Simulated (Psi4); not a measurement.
# TPSS/def2-QZVPPD (density fitting, sweep point 7) run of SiHClO (SMILES O[Si]Cl), part 2 of 2

Psi4 1.11. Earlier steps stand in the parts before.

## Step 3: The triplet, same level

run.py

```python
import psi4

psi4.set_memory('1600 MB')
psi4.set_num_threads(1)
psi4.core.set_output_file('clhosi.out', False)

geom = psi4.geometry("""
0 3
O     -0.911800     0.450200    -0.308700
Si    -0.434200    -0.789700     0.647000
Cl     1.662300    -0.701000     0.421400
H     -0.260800     0.980400    -0.780000
symmetry c1
""")

psi4.set_options({
    'reference': 'uks',
    'puream': True,
    'scf_type': 'df',
    'dft_radial_points': 99,
    'dft_spherical_points': 590,
    'maxiter': 150,
})

result, w = psi4.energy("tpss/def2-QZVPPD", return_wfn=True)
print(f'total energy {result:.8f} hartree = {result * 27.211386:.5f} eV')
```

Started as:

```sh
$ python run.py
```

clhosi.out:

```text
=> Loading Basis Set <=

    Name: DEF2-QZVPPD
    Role: ORBITAL
    Keyword: BASIS

         ---------------------------------------------------------
                                   SCF
                              UKS Reference
                        1 Threads,   1525 MiB Core
         ---------------------------------------------------------

  ==> Geometry <==

    Molecular point group: c1
    Full point group: C1

    Geometry (in Angstrom), charge = 0, multiplicity = 3:

       Center              X                  Y                   Z               Mass
    ------------   -----------------  -----------------  -----------------  -----------------
         O           -1.301227331914     0.930728756941    -0.647833391133    15.994914619570
         SI          -0.823627331914    -0.309171243059     0.307866608867    27.976926534650
         CL           1.272872668086    -0.220471243059     0.082266608867    34.968852682000
         H           -0.650227331914     1.460928756941    -1.119133391133     1.007825032230

  Running in c1 symmetry.

  Rotational constants: A =      0.72466  B =      0.15170  C =      0.12544 [cm^-1]
  Rotational constants: A =  21724.85904  B =   4547.83275  C =   3760.59775 [MHz]
  Nuclear repulsion =  131.427828239508216

  Charge       = 0
  Multiplicity = 3
  Electrons    = 40
  Nalpha       = 21
  Nbeta        = 19

  ==> Algorithm <==

  SCF Algorithm Type is DF.
  DIIS enabled.
  MOM disabled.
  Fractional occupation disabled.
  Guess Type is SAD.
  Energy threshold   = 1.00e-06
  Density threshold  = 1.00e-06
  Integral threshold = 1.00e-12

  ==> Primary Basis <==

  Basis Set: DEF2-QZVPPD
    Blend: DEF2-QZVPPD
    Number of shells: 80
    Number of basis functions: 254
    Number of Cartesian functions: 309
    Spherical Harmonics?: true
    Max angular momentum: 4

  ==> DFT Potential <==

   => LibXC <=

    Version 7.1.2

   => Composite Functional: TPSS <=

    TPSS Meta-GGA XC Functional

    Deriv               =              1
    GGA                 =           TRUE
    Meta                =           TRUE

    Exchange Hybrid     =          FALSE
    MP2 Hybrid          =          FALSE

   => Exchange Functionals <=

    1.0000   XC_MGGA_X_TPSS

   => Correlation Functionals <=

    1.0000   XC_MGGA_C_TPSS

   => LibXC Density Thresholds  <==

    XC_MGGA_C_TPSS:  1.00E-15
    XC_MGGA_X_TPSS:  1.00E-15

   => Molecular Quadrature <=

    Radial Scheme          =       TREUTLER
    Pruning Scheme         =           NONE
    Nuclear Scheme         =       TREUTLER

    Blocking Scheme        =         OCTREE
    BS radius alpha        =              1
    Pruning alpha          =              1
    Radial Points          =             99
    Spherical Points       =            590
    Total Points           =         227397
    Total Blocks           =           1734
    Max Points             =            256
    Max Functions          =            248
    Weights Tolerance      =       1.00E-15

   => Loading Basis Set <=

    Name: (DEF2-QZVPPD AUX)
    Role: JKFIT
    Keyword: DF_BASIS_SCF

  ==> Integral Setup <==

  DFHelper Memory: AOs need 0.179 GiB; user supplied 0.179 GiB.
  SCF_SUBTYPE=INCORE selected. In-core MEM_DF algorithm will be used.
  Using in-core AOs.

  ==> MemDFJK: Density-Fitted J/K Matrices <==

    J tasked:                   Yes
    K tasked:                    No
    wK tasked:                   No
    Memory [MiB]:               182
    Algorithm:                 Core
    Schwarz Cutoff:           1E-12
    Mask sparsity (%):       2.6660
    Fitting Condition:        1E-10

   => Auxiliary Basis Set <=

  Basis Set: (DEF2-QZVPPD AUX)
    Blend: DEF2-UNIVERSAL-JKFIT
    Number of shells: 107
    Number of basis functions: 351
    Number of Cartesian functions: 423
    Spherical Harmonics?: true
    Max angular momentum: 4

  Cached 25.0% of DFT collocation blocks in 0.790 [GiB].

  Minimum eigenvalue in the overlap matrix is 5.0122453476E-05.
  Reciprocal condition number of the overlap matrix is 5.7213867209E-06.
    Using symmetric orthogonalization.

  ==> Pre-Iterations <==

  SCF Guess: Superposition of Atomic Densities via on-the-fly atomic UHF (no occupation information).

   -------------------------
    Irrep   Nso     Nmo
   -------------------------
     A        254     254
   -------------------------
    Total     254     254
   -------------------------

  ==> Iterations <==

                           Total Energy        Delta E     RMS |[F,P]|

   @DF-UKS iter SAD:  -825.30058335125614   -8.25301e+02   0.00000e+00
   @DF-UKS iter   1:  -825.33264624650860   -3.20629e-02   3.65017e-03 DIIS/ADIIS
   @DF-UKS iter   2:  -822.10915173350634    3.22349e+00   8.99476e-03 DIIS/ADIIS
   @DF-UKS iter   3:  -825.54316069441381   -3.43401e+00   1.51223e-03 DIIS/ADIIS
   @DF-UKS iter   4:  -825.60853761730243   -6.53769e-02   5.92232e-04 DIIS/ADIIS
   @DF-UKS iter   5:  -825.61690599576025   -8.36838e-03   1.93500e-04 DIIS/ADIIS
   @DF-UKS iter   6:  -825.61787034195731   -9.64346e-04   5.16910e-05 DIIS
   @DF-UKS iter   7:  -825.61791854428225   -4.82023e-05   3.35013e-05 DIIS
   @DF-UKS iter   8:  -825.61795733228212   -3.87880e-05   1.01848e-05 DIIS
   @DF-UKS iter   9:  -825.61796067751141   -3.34523e-06   2.31488e-06 DIIS
   @DF-UKS iter  10:  -825.61796084311754   -1.65606e-07   7.47710e-07 DIIS
  Energy and wave function converged.

  ==> Post-Iterations <==

   Electrons on quadrature grid:
      Nalpha   =   20.9999997108 ; deviation = -2.892e-07
      Nbeta    =   18.9999997143 ; deviation = -2.857e-07
      Ntotal   =   39.9999994251 ; deviation = -5.749e-07

   @Spin Contamination Metric:   2.607022973E-03
   @S^2 Expected:                2.000000000E+00
   @S^2 Observed:                2.002607023E+00
   @S   Expected:                1.000000000E+00
   @S   Observed:                1.000000000E+00

    Orbital Energies [Eh]
    ---------------------

    Alpha Occupied:

       1A   -101.001804     2A    -65.742305     3A    -18.910250
       4A     -9.255429     5A     -7.033939     6A     -7.026084
       7A     -7.025807     8A     -5.177486     9A     -3.554542
      10A     -3.551535    11A     -3.551502    12A     -0.967414
      13A     -0.777302    14A     -0.538070    15A     -0.434347
      16A     -0.354368    17A     -0.345417    18A     -0.307184
      19A     -0.306982    20A     -0.292282    21A     -0.144030

    Alpha Virtual:

      22A     -0.051631    23A     -0.025227    24A     -0.000158
      25A      0.014479    26A      0.026567    27A      0.029235
      28A      0.047400    29A      0.051791    30A      0.063680
      31A      0.066793    32A      0.082804    33A      0.098715
      34A      0.099521    35A      0.115886    36A      0.133641
      37A      0.140992    38A      0.145710    39A      0.150481
      40A      0.158917    41A      0.162673    42A      0.169704
      43A      0.170438    44A      0.189284    45A      0.202104
      46A      0.224948    47A      0.229252    48A      0.245975
      49A      0.246865    50A      0.256369    51A      0.270380
      52A      0.281684    53A      0.303020    54A      0.329524
      55A      0.358075    56A      0.360144    57A      0.372341
      58A      0.385475    59A      0.404630    60A      0.417766
      61A      0.423826    62A      0.441004    63A      0.454046
      64A      0.463705    65A      0.478482    66A      0.484096
      67A      0.503930    68A      0.504644    69A      0.542445
      70A      0.560830    71A      0.598013    72A      0.622783
      73A      0.632403    74A      0.638331    75A      0.665618
      76A      0.695062    77A      0.699333    78A      0.712221
      79A      0.749779    80A      0.758190    81A      0.790944
      82A      0.799701    83A      0.821664    84A      0.855091
      85A      0.872446    86A      0.879322    87A      0.941247
      88A      0.950758    89A      0.981952    90A      1.035263
      91A      1.064111    92A      1.104654    93A      1.177621
      94A      1.179070    95A      1.246096    96A      1.260816
      97A      1.279325    98A      1.288851    99A      1.293763
     100A      1.304772   101A      1.304838   102A      1.318033
     103A      1.338505   104A      1.380757   105A      1.409614
     106A      1.428566   107A      1.449062   108A      1.453570
     109A      1.488811   110A      1.511509   111A      1.563538
     112A      1.618135   113A      1.619391   114A      1.692544
     115A      1.720723   116A      1.749727   117A      1.800583
     118A      1.869595   119A      1.904231   120A      1.941927
     121A      1.958570   122A      1.984584   123A      1.998493
     124A      2.010251   125A      2.114470   126A      2.123108
     127A      2.136728   128A      2.151025   129A      2.169665
     130A      2.183542   131A      2.237913   132A      2.253962
     133A      2.289904   134A      2.354436   135A      2.456865
     136A      2.471000   137A      2.480274   138A      2.548837
     139A      2.556852   140A      2.576600   141A      2.584197
     142A      2.659728   143A      2.717626   144A      2.759161
     145A      2.826056   146A      2.914545   147A      3.063083
     148A      3.196469   149A      3.265559   150A      3.349797
     151A      3.351249   152A      3.388911   153A      3.414665
     154A      3.440072   155A      3.513041   156A      3.551964
     157A      3.585766   158A      3.586679   159A      3.608442
     160A      3.615403   161A      3.641314   162A      3.682014
     163A      3.706356   164A      3.785866   165A      3.821667
     166A      3.850002   167A      3.861304   168A      3.880297
     169A      3.903553   170A      3.936328   171A      3.957834
     172A      3.963841   173A      3.987297   174A      4.042944
     175A      4.114543   176A      4.141882   177A      4.234007
     178A      4.315647   179A      4.354682   180A      4.441061
     181A      4.468855   182A      4.503603   183A      4.525216
     184A      4.615329   185A      4.755257   186A      4.812643
     187A      4.843861   188A      5.105689   189A      5.169137
     190A      5.520701   191A      5.555510   192A      5.595151
     193A      5.691210   194A      5.731800   195A      5.907643
     196A      5.909474   197A      5.962518   198A      6.602348
     199A      6.641997   200A      6.821317   201A      7.347126
     202A      7.362106   203A      7.474966   204A      7.578757
     205A      7.830064   206A      7.934934   207A      8.099297
     208A      8.195104   209A      8.494298   210A      8.637844
     211A      8.717880   212A      8.869623   213A      8.986732
     214A      8.997987   215A      9.220228   216A      9.252205
     217A     10.224060   218A     10.261210   219A     10.465047
     220A     10.631429   221A     10.642323   222A     10.674736
     223A     10.705959   224A     10.814113   225A     10.877283
     226A     11.030711   227A     11.104546   228A     11.166779
     229A     11.229838   230A     11.353475   231A     11.531929
     232A     11.677452   233A     11.765137   234A     12.017286
     235A     12.083552   236A     12.250733   237A     12.293343
     238A     12.419766   239A     12.492219   240A     13.864735
     241A     13.947133   242A     14.137819   243A     16.381505
     244A     16.829612   245A     28.720008   246A     41.500777
     247A     41.507747   248A     41.555037   249A     48.045448
     250A     57.679402   251A     98.148480   252A    255.136848
     253A    316.426543   254A    526.504963

    Beta Occupied:

       1A   -101.000239     2A    -65.735970     3A    -18.906067
       4A     -9.254119     5A     -7.030720     6A     -7.025134
       7A     -7.024123     8A     -5.170537     9A     -3.548305
      10A     -3.544313    11A     -3.539223    12A     -0.959551
      13A     -0.768112    14A     -0.522468    15A     -0.416238
      16A     -0.343940    17A     -0.328720    18A     -0.298463
      19A     -0.297373

    Beta Virtual:

      20A     -0.214444    21A     -0.065315    22A     -0.021175
      23A     -0.007112    24A      0.021474    25A      0.033162
      26A      0.034790    27A      0.040248    28A      0.055749
      29A      0.058822    30A      0.072838    31A      0.084842
      32A      0.100654    33A      0.107847    34A      0.118104
      35A      0.132203    36A      0.142386    37A      0.149201
      38A      0.158556    39A      0.162580    40A      0.171111
      41A      0.173145    42A      0.183391    43A      0.196317
      44A      0.206053    45A      0.218997    46A      0.237121
      47A      0.237843    48A      0.254265    49A      0.267642
      50A      0.281195    51A      0.281572    52A      0.292718
      53A      0.315219    54A      0.345805    55A      0.366348
      56A      0.369385    57A      0.375751    58A      0.398517
      59A      0.414906    60A      0.427974    61A      0.431652
      62A      0.448606    63A      0.466112    64A      0.474937
      65A      0.485266    66A      0.496871    67A      0.512217
      68A      0.515633    69A      0.559453    70A      0.567387
      71A      0.604969    72A      0.641471    73A      0.659902
      74A      0.671306    75A      0.697907    76A      0.721030
      77A      0.730117    78A      0.739338    79A      0.771254
      80A      0.778376    81A      0.807493    82A      0.813154
      83A      0.838282    84A      0.869159    85A      0.900078
      86A      0.900102    87A      0.963170    88A      0.972266
      89A      0.997847    90A      1.054496    91A      1.073994
      92A      1.118571    93A      1.185430    94A      1.187115
      95A      1.254775    96A      1.266517    97A      1.285480
      98A      1.298969    99A      1.300002   100A      1.311310
     101A      1.313958   102A      1.324002   103A      1.345105
     104A      1.390347   105A      1.420070   106A      1.435949
     107A      1.458379   108A      1.464112   109A      1.498023
     110A      1.518024   111A      1.579805   112A      1.628466
     113A      1.637179   114A      1.705080   115A      1.731252
     116A      1.768862   117A      1.812359   118A      1.885571
     119A      1.918708   120A      1.956971   121A      1.974755
     122A      1.999928   123A      2.031131   124A      2.043307
     125A      2.147370   126A      2.148671   127A      2.172929
     128A      2.183435   129A      2.199542   130A      2.216312
     131A      2.251058   132A      2.284568   133A      2.318402
     134A      2.373449   135A      2.468881   136A      2.478279
     137A      2.494476   138A      2.574860   139A      2.576019
     140A      2.597225   141A      2.598547   142A      2.679083
     143A      2.736634   144A      2.765814   145A      2.839633
     146A      2.923465   147A      3.071281   148A      3.203659
     149A      3.270952   150A      3.355186   151A      3.359204
     152A      3.396437   153A      3.422251   154A      3.446432
     155A      3.521855   156A      3.561638   157A      3.593593
     158A      3.596422   159A      3.616842   160A      3.625150
     161A      3.650253   162A      3.692829   163A      3.718301
     164A      3.795997   165A      3.833116   166A      3.863443
     167A      3.873414   168A      3.889107   169A      3.915862
     170A      3.947044   171A      3.968094   172A      3.976118
     173A      3.997510   174A      4.053221   175A      4.126471
     176A      4.150673   177A      4.243728   178A      4.327473
     179A      4.364801   180A      4.453312   181A      4.480722
     182A      4.515017   183A      4.540595   184A      4.628057
     185A      4.768718   186A      4.824036   187A      4.855564
     188A      5.123298   189A      5.179996   190A      5.528715
     191A      5.568480   192A      5.613541   193A      5.699768
     194A      5.744087   195A      5.914423   196A      5.916438
     197A      5.976444   198A      6.610883   199A      6.648481
     200A      6.831847   201A      7.353271   202A      7.368159
     203A      7.480598   204A      7.583813   205A      7.838344
     206A      7.936230   207A      8.101782   208A      8.204023
     209A      8.500543   210A      8.646662   211A      8.723793
     212A      8.875939   213A      8.996636   214A      9.007780
     215A      9.231247   216A      9.262196   217A     10.234569
     218A     10.270788   219A     10.476254   220A     10.635733
     221A     10.646969   222A     10.680143   223A     10.710736
     224A     10.819950   225A     10.889416   226A     11.041947
     227A     11.113242   228A     11.177790   229A     11.241236
     230A     11.366476   231A     11.546231   232A     11.686532
     233A     11.777316   234A     12.027185   235A     12.089811
     236A     12.264654   237A     12.308369   238A     12.432668
     239A     12.504739   240A     13.879251   241A     13.960738
     242A     14.151938   243A     16.390012   244A     16.848566
     245A     28.725183   246A     41.502989   247A     41.509951
     248A     41.558034   249A     48.052244   250A     57.687498
     251A     98.151449   252A    255.144251   253A    316.436683
     254A    526.507663

    Final Occupation by Irrep:
              A
    DOCC [    19 ]
    SOCC [     2 ]
    NA   [    21 ]
    NB   [    19 ]

  @DF-UKS Final Energy:  -825.61796084311754

   => Energetics <=

    Nuclear Repulsion Energy =            131.4278282395082158
    One-Electron Energy =               -1402.4316438141340768
    Two-Electron Energy =                 503.6043298787883487
    DFT Exchange-Correlation Energy =     -58.2184751472801096
    Empirical Dispersion Energy =           0.0000000000000000
    VV10 Nonlocal Energy =                  0.0000000000000000
    Total Energy =                       -825.6179608431175438

  UHF NO Occupations:
  HONO-2 :   19  A 1.9993753
  HONO-1 :   20  A 1.0000000
  HONO-0 :   21  A 1.0000000
  LUNO+0 :   22  A 0.0006247
  LUNO+1 :   23  A 0.0003268
  LUNO+2 :   24  A 0.0001370
  LUNO+3 :   25  A 0.0001102

Computation Completed

Properties will be evaluated at   0.000000,   0.000000,   0.000000 [a0]

Properties computed using the SCF density matrix

 Multipole Moments:

 ------------------------------------------------------------------------------------
     Multipole            Electronic (a.u.)      Nuclear  (a.u.)        Total (a.u.)
 ------------------------------------------------------------------------------------

 L = 1.  Multiply by 2.5417464519 to convert [e a0] to [Debye]
 Dipole X            :          1.6868291           -1.7990066           -0.1121775
 Dipole Y            :         -1.4318519            1.5691346            0.1372827
 Dipole Z            :          1.0196444           -1.1208639           -0.1012196
 Magnitude           :                                                    0.2041464

 ------------------------------------------------------------------------------------

	total time  =         64 seconds =       1.07 minutes
```

Standard output:

```text
total energy -825.61796084 hartree = -22466.20902 eV
```

Wall time 65 s (1 thread of Intel Xeon 6975P-C (Granite Rapids), shared host); peak memory 1.2 GiB.

## Step 4: Outcome

This closing draws on all 2 parts.

At TPSS/def2-QZVPPD (density fitting, sweep point 7):

| quantity | value |
| --- | --- |
| singlet: total energy | -825.72022 Eh |
| singlet: dipole moment | 0.96 D |
| singlet: HOMO energy | -6.70 eV |
| singlet: LUMO energy | -2.86 eV |
| singlet: HOMO–LUMO gap | 3.84 eV |
| triplet: total energy | -825.61796 Eh |
| triplet: dipole moment | 0.52 D |
| triplet: HOMO energy (highest over α and β) | -3.92 eV |
| triplet: ⟨S²⟩ | 2.003 |
| vertical energy of the triplet above the singlet | 2.783 eV |

**Reading.** At this shape the triplet lies 2.78 eV (64 kcal/mol) above the singlet.
